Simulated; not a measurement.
## hcp Ru

Level of theory: PBEsol (plane waves, PAW).

Settings: plane-wave cutoff 500 eV, 22×22×1 k mesh (along the axes of the cell as run), Fermi–Dirac smearing 0.1 eV, scalar-relativistic PAW data made under PBE.

Cell: relaxed at this level.

- surface energy of the (10-11) face: 4.03 J/m²
- work function of the (10-11) face: 4.23 eV

The slab of 12 atoms is relaxed and unreconstructed. The (10-11) planes of an hcp crystal alternate between narrow and wide spacings, so the face has two terminations. Both values are for the more open one, cut through a narrow spacing; a cut through a wide spacing breaks fewer bonds and was not run here.

The computed numbers hold no vibrational or temperature effects.

The result took around 30 core-minutes (rough).
